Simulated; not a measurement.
Scan of BH, singlet

Starting geometry (PBE0/def2-TZVP stationary point for this spin):

```yaml
atoms:
  - { symbol: B, position_ang: [0.0000, 0.0000, 0.0000] }
  - { symbol: H, position_ang: [0.0000, 0.0000, 1.2410] }
```

From there H2 moves along the line of the two atoms named below, all else staying in place; atoms are numbered as listed. Energies are in kcal/mol, counted from the starting geometry at the same level.

Basis cc-pVQZ. Only valence electrons are correlated (noble-gas cores frozen). Prefix R: restricted or restricted open-shell reference. Active spaces: valence = (4e, 5o) chosen from the atoms' valence shells.

A value is left out where its run failed or describes another state than the reference as far as symmetry and spin tell, or, spin-broken singlets apart, can't be checked. So is a cluster or MP2 value whose T1 reaches 0.2, or 0.1 on a determinant over 1 eV above the lowest, or whose CCSD ends far below full CI on such a determinant.

Full CI is exact within this basis and frozen core; it isn't the basis-set limit.

| distance B1-H2 (Å) | full CI | unpaired electrons (full CI) | error RCCSD | error RCCSD(T) | error BCCD(T) | error RCCSDT | error CASSCF (valence space) | error NEVPT2 (valence space) |
| --- | --- | --- | --- | --- | --- | --- | --- | --- |
| 1.016 | 15.4 | 0.12 | -0.1 | 0.0 | 0.0 | 0.0 | 1.7 | 0.5 |
| 1.122 | 3.3 | 0.12 | -0.1 | 0.0 | 0.0 | 0.0 | 0.9 | 0.3 |
| 1.241 | 0.0 | 0.11 | 0.0 | 0.0 | 0.0 | 0.0 | 0.0 | 0.0 |
| 1.359 | 2.8 | 0.12 | 0.1 | 0.0 | 0.0 | 0.0 | -0.7 | -0.3 |
| 1.481 | 8.9 | 0.12 | 0.2 | 0.0 | 0.0 | 0.0 | -1.4 | -0.5 |
| 1.717 | 24.2 | 0.15 | 0.5 | 0.1 | 0.1 | 0.0 | -2.6 | -1.0 |
| 2.005 | 42.5 | 0.22 | 1.1 | 0.2 | 0.2 | 0.0 | -3.7 | -1.5 |
| 2.338 | 59.4 | 0.43 | 2.0 | 0.2 | 0.3 | 0.0 | -4.8 | -2.0 |
| 2.770 | 73.5 | 0.96 | 3.7* | -0.6* | 0.1* | 0.0* | -5.7 | -2.6 |
| 3.350 | 81.5 | 1.68 | 5.9* | -4.5* | -1.3* | 0.0* | -6.3 | -3.2 |
| 4.277 | 84.0 | 2.03 | – | – | -4.0* | – | – | – |

An asterisk marks runs whose energy the program itself flagged as in doubt.

Unpaired electrons are Σ n²(2−n)² over natural occupations. Errors are those of relative energies. In total energy the starting point itself misses full CI by: RCCSD 1.7, RCCSD(T) 0.3, BCCD(T) 0.3, RCCSDT 0.1, CASSCF (valence space) 30.3, NEVPT2 (valence space) 8.9 kcal/mol.

Spread of the error over the points with a reference, to 4.277 Å (largest less smallest): RCCSDT 0.0 (10 of 11 points), NEVPT2 (valence space) 3.8 (10 of 11 points), BCCD(T) 4.2, RCCSD(T) 4.7 (10 of 11 points), RCCSD 6.0 (10 of 11 points), CASSCF (valence space) 8.1 (10 of 11 points) kcal/mol.

Going outwards, the relative energy of RCCSD(T) first misses by more than 1.0 kcal/mol at 3.350 Å.

Going outwards, the relative energy of BCCD(T) first misses by more than 1.0 kcal/mol at 3.350 Å.

Going outwards, the relative energy of CASSCF (valence space) first misses by more than 1.0 kcal/mol at 1.481 Å.

BCCD(T) falls under the reference: its perturbative term grows as the gap closes, and it ends 4.0 kcal/mol too low at 4.277 Å.

Time and hardware: 198 timed runs behind this (inputs of 2 atoms) took 0.3 s to 1.8 min of wall time each (median 2.3 s), on one thread of Arm Neoverse V2. Among them: PBE0/cc-pVQZ (22 runs), 0.3 to 3.3 s each; BCCD(T)/cc-pVQZ (11 runs), 1.1 to 4 s each; PBE/cc-pVQZ (11 runs), 1.3 to 4.3 s each; CCSD(T)/cc-pVQZ (22 runs), 0.87 to 34 s each. Launch command: `dft run in.yaml --threads 1 --pin off --events-out ev --progress --plain --max-ram 2393MiB`. The times give a sense of scale, and aren't a controlled comparison. The hosts were shared with other jobs. The program was a development build.
